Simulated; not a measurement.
C$_{3}$H$_{4}$ClNO (`ClC1=NCCO1`), relaxed with RKS PBE-D4/def2-SVP from a rough embedded geometry. The force threshold is 0.03 eV/Å; the program also tests the step.

The species carries charge 0 and has multiplicity 1.

Start:

```xyz
10

Cl    1.961    0.122    2.359
C     0.914    0.103    1.054
N     1.030    0.976    0.083
C    -0.228    0.616   -0.776
C    -0.665   -0.677   -0.263
O    -0.075   -0.836    1.024
H     0.070    0.601   -1.814
H    -0.954    1.403   -0.631
H    -0.303   -1.557   -0.864
H    -1.751   -0.751   -0.173
```

| step | energy (eV) | largest force (eV/Å) | largest move (Å) |
| --- | --- | --- | --- |
| 1 | -19213.2073 | 3.110 | 0.000 |
| 2 | -19213.4459 | 1.840 | 0.050 |
| 3 | -19213.5383 | 0.323 | 0.036 |
| 4 | -19213.5427 | 0.128 | 0.022 |
| 5 (rejected) | -19213.5388 | 0.465 | 0.160 |
| 6 | -19213.5487 | 0.113 | 0.080 |
| 7 | -19213.5495 | 0.125 | 0.031 |
| 8 | -19213.5503 | 0.091 | 0.051 |
| 9 | -19213.5513 | 0.050 | 0.013 |
| 10 | -19213.5516 | 0.075 | 0.023 |
| 11 | -19213.5518 | 0.044 | 0.015 |
| 12 | -19213.5519 | 0.034 | 0.014 |
| 13 | -19213.5520 | 0.027 | 0.013 |

End:

```xyz
10

Cl    1.962    0.103    2.400
C     0.913    0.139    1.040
N     0.860    1.072    0.173
C    -0.178    0.655   -0.775
C    -0.681   -0.726   -0.254
O     0.103   -0.949    0.949
H     0.247    0.594   -1.800
H    -0.986    1.417   -0.809
H    -0.487   -1.566   -0.952
H    -1.754   -0.738    0.027
```

Run time 17 s (4 threads of an Arm Neoverse V2 on a shared host); peak host memory 0.16 GiB.
